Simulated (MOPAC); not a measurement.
# PM6-D3 run of CF2 (SMILES F[C]F)

Aim: the vertical ionisation energy of CF2 at PM6-D3, from 2 runs. 

The calculation is run with MOPAC 23.2.5.

5 further runs of the same task are left out: 5 set aside as unsound or not needed.

## (1) The molecule

The species is CF2 (3 atoms), meant as a singlet with charge 0. As SMILES, `F[C]F`. Geometry: optimised at PM6-D3.

Bond lengths: F1–C2 1.299 Å, C2–F3 1.299 Å. Angles: F1–C2–F3 104.9°.

## (2) Vibrational wavenumbers at PM6-D3

input.mop reads:

```
PM6-D3 FORCE THERMO(298,398,100) AUX(PRECISION=6) T=10M THREADS=1
frequencies of CF2
F[C]F
F      0.311912 +1     0.974442 +1     0.280648 +1
C      0.377067 +1    -0.318692 +1     0.180933 +1
F     -0.700010 +1    -0.658679 +1    -0.459803 +1
```

Started as:

```
mopac input.mop
```

input.out:

```text
MOPAC v23.2.5
PM6-D3 CALCULATION RESULTS
[...]
           Empirical Formula: C F2  =     3 atoms
      MOLECULAR POINT GROUP   :   C2v
[...]
 DIPOLE           X         Y         Z       TOTAL
 POINT-CHG.     1.253    -1.630     0.000     2.056
 HYBRID        -1.038     1.350     0.000     1.703
 SUM            0.215    -0.279     0.000     0.353
          GRADIENT NORM =   0.07502
[...]
          ZERO POINT ENERGY       4.412 KCAL/MOL
[...]
 FREQUENCY           586.95         F 1 -- F 3         +48.8% (107.2%)    100.0%
[...]
 FREQUENCY          1247.28         C 2 -- F 3         +46.5% ( 85.8%)     81.8%
[...]
 FREQUENCY          1252.19         C 2 -- F 3         +42.2% ( 79.9%)     71.6%
[...]
   TEMP. (K)   PARTITION FUNCTION   H.O.F.    ENTHALPY  HEAT CAPACITY ENTROPY
                                   KCAL/MOL   CAL/MOLE    CAL/K/MOL  CAL/K/MOL
 298.00  VIB.     0.1068D+01                   121.9788     1.4074     0.5393
         ROT.     0.3927D+04                   888.2803     2.9808    19.4263
         INT.     0.4193D+04                  1010.2591     4.3882    19.9656
         TRA.     0.3419D+27                  1480.4672     4.9680    37.6501
         TOT.                      -63.072    2490.7262     9.3562    57.6157
 298.00  VIB.     0.1068D+01                   121.9788     1.4074     0.5393
         ROT.     0.3927D+04                   888.2803     2.9808    19.4263
[...]
           FORCE CONSTANT IN CARTESIAN COORDINATES (Millidynes/A)
    ATOM   CHEMICAL       X               Y               Z
   NUMBER   SYMBOL  FORCE CONSTANT  FORCE CONSTANT  FORCE CONSTANT
      1       F        7.438519        1.007534        0.000798
      2       C        7.033396        6.831310        0.008883
      3       F        1.781523        6.664531        0.000798
[...]
 * JOB ENDED NORMALLY *
[...]
```

It took 0.04 s on 1 thread of Arm Neoverse V1, shared host.

## (3) The doublet cation: the energy at PM6-D3

cf2.mop reads:

```
PM6-D3 CHARGE=1 1SCF UHF DISP THREADS=1 AUX(PRECISION=6)
job CF2

F 0.311912 1 0.974442 1 0.280648 1
C 0.377067 1 -0.318692 1 0.180933 1
F -0.700010 1 -0.658679 1 -0.459803 1
```

Started as:

```
mopac cf2.mop
```

cf2.out:

```text
MOPAC v23.2.5
PM6-D3 CALCULATION RESULTS

 *  PM6-D3     - CORRECT DISPERSION USING D3 METHOD
 *  UHF        - UNRESTRICTED HARTREE-FOCK CALCULATION
 *
 *
 *
 *                 CHARGE ON SYSTEM = +1
 *
 *
 *
 *  1SCF       - DO 1 SCF AND THEN STOP
 *  THREADS=1  - MULTI-THREADING NOT USED
 *  AUX        - OUTPUT AUXILIARY INFORMATION
 *  DISP       - PRINT DISPERSION AND HYDROGEN BOND ENERGIES
PM6-D3 CHARGE=1 1SCF UHF DISP THREADS=1 AUX(PRECISION=6)
 job CF2

   ATOM   CHEMICAL          X               Y               Z
  NUMBER   SYMBOL      (ANGSTROMS)     (ANGSTROMS)     (ANGSTROMS)

     1       F          0.31191200  *   0.97444200  *   0.28064800  *
     2       C          0.37706700  *  -0.31869200  *   0.18093300  *
     3       F         -0.70001000  *  -0.65867900  *  -0.45980300  *

          CARTESIAN COORDINATES

    NO.       ATOM           X           Y           Z

     1         F          0.3119      0.9744      0.2806
     2         C          0.3771     -0.3187      0.1809
     3         F         -0.7000     -0.6587     -0.4598

           Empirical Formula: C F2  =     3 atoms

      MOLECULAR POINT GROUP   :   C2v

          UHF CALCULATION, NO. OF ALPHA ELECTRONS =    9
                           NO. OF BETA  ELECTRONS =    8

 -------------------------------------------------------------------------------
 PM6-D3 CHARGE=1 1SCF UHF DISP THREADS=1 AUX(PRECISION=6)
 job CF2

     1SCF WAS SPECIFIED, SO BFGS WAS NOT USED
     SCF FIELD WAS ACHIEVED

                              PM6-D3 CALCULATION

          FINAL HEAT OF FORMATION =        211.66096 KCAL/MOL =     885.58945 KJ/MOL

          TOTAL ENERGY            =     -24245.51883 KCAL/MOL = ELECTRONIC ENERGY + CORE-CORE REPULSION
          ENERGY OF ATOMS         =      24457.22226 KCAL/MOL
                              SUM =        211.70344 KCAL/MOL
          DISPERSION ENERGY       =         -0.04248 KCAL/MOL
                              SUM =        211.66096 KCAL/MOL = FINAL HEAT OF FORMATION

          TOTAL ENERGY            =      -1051.38521 EV
          ELECTRONIC ENERGY       =      -1836.22322 EV
          CORE-CORE REPULSION     =        784.83802 EV
          COSMO AREA              =         68.30 SQUARE ANGSTROMS
          COSMO VOLUME            =         50.09 CUBIC ANGSTROMS

          IONIZATION POTENTIAL    =         21.184629 EV
          ALPHA SOMO LUMO (EV)    =        -21.185 -9.394
          BETA  SOMO LUMO (EV)    =        -24.546-11.490
          NO. OF ALPHA ELECTRONS  =          9
          NO. OF BETA  ELECTRONS  =          8
          MOLECULAR WEIGHT        =         50.0078         POINT GROUP:  C2v

          MOLECULAR DIMENSIONS (Angstroms)

            Atom       Atom       Distance
            F     3    F     1     2.05897
            C     2    F     1     0.79150
            F     3    F     1     0.00000

          SCF CALCULATIONS        =          1

          WALL-CLOCK TIME         =      0.008 SECONDS
          COMPUTATION TIME        =      0.009 SECONDS

   ATOM   CHEMICAL          X               Y               Z
  NUMBER   SYMBOL      (ANGSTROMS)     (ANGSTROMS)     (ANGSTROMS)

     1       F          0.31191200  *   0.97444200  *   0.28064800  *
     2       C          0.37706700  *  -0.31869200  *   0.18093300  *
     3       F         -0.70001000  *  -0.65867900  *  -0.45980300  *

                             CARTESIAN COORDINATES

   1    F        0.311912000     0.974442000     0.280648000
   2    C        0.377067000    -0.318692000     0.180933000
   3    F       -0.700010000    -0.658679000    -0.459803000

           Empirical Formula: C F2  =     3 atoms

      MOLECULAR POINT GROUP   :   C2v

          ALPHA EIGENVALUES
 -52.49353 -52.27478 -32.20423 -26.47736 -26.43293 -26.21867 -24.62376 -24.35351
 -21.18463  -9.39374  -5.82144  -5.67491

           BETA EIGENVALUES
 -52.18921 -51.95691 -31.49564 -26.36817 -26.21220 -26.06284 -24.90638 -24.54582
 -11.48954  -8.94688  -5.69710  -5.10384

              NET ATOMIC CHARGES AND DIPOLE CONTRIBUTIONS

  ATOM NO.   TYPE          CHARGE      No. of ELECS.   s-Pop       p-Pop
    1          F           0.054919        6.9451     1.96981     4.97527
    2          C           0.890152        3.1098     1.45934     1.65050
    3          F           0.054929        6.9451     1.96980     4.97527
 DIPOLE           X         Y         Z       TOTAL
 POINT-CHG.     1.783    -1.488     0.844     2.471
 HYBRID        -0.151     0.126    -0.071     0.209
 SUM            1.632    -1.362     0.773     2.262

          ATOMIC ORBITAL ELECTRON POPULATIONS

     Atom    s        px        py        pz
    1  F   1.96981   1.90753   1.17858   1.88916
    2  C   1.45934   0.58128   0.70548   0.36375
    3  F   1.96980   1.35639   1.92075   1.69812

                    (SZ)    =    0.500000
                    (S**2)  =    0.751705

          ATOMIC ORBITAL SPIN POPULATIONS

    Atom   Total    s     px     py     pz
         Atomic
    1  F  0.1281 -0.000  0.036  0.095 -0.002
    2  C  0.7437  0.301  0.223  0.155  0.064
    3  F  0.1281 -0.000  0.101  0.007  0.020

 *                    *
 * JOB ENDED NORMALLY *
 *                    *

 TOTAL JOB TIME:             0.01 SECONDS

 == MOPAC DONE ==
```

It took 0.04 s on 1 thread of Arm Neoverse V1, shared host.

## (4) Outcome

At PM6-D3:

```
                                          quantity           value
                  run 2, PM6-D3: heat of formation  -63.1 kcal/mol
         run 2, PM6-D3: lowest harmonic wavenumber        587 cm⁻¹
        run 2, PM6-D3: highest harmonic wavenumber       1252 cm⁻¹
                  run 2, PM6-D3: zero-point energy     18.5 kJ/mol
                      doublet cation: total energy    -38.63769 Eh
        doublet cation: HOMO energy (over α and β)       -21.18 eV
                 doublet cation: dispersion energy    -0.18 kJ/mol
                 doublet cation: heat of formation  211.7 kcal/mol
                              doublet cation: ⟨S²⟩           0.752
vertical ionisation energy (to the doublet cation)       11.914 eV
```

The vertical ionisation energy comes to 11.91 eV (275 kcal/mol). All 3 modes (run 2, PM6-D3) are real, so the shape is a minimum at this level.
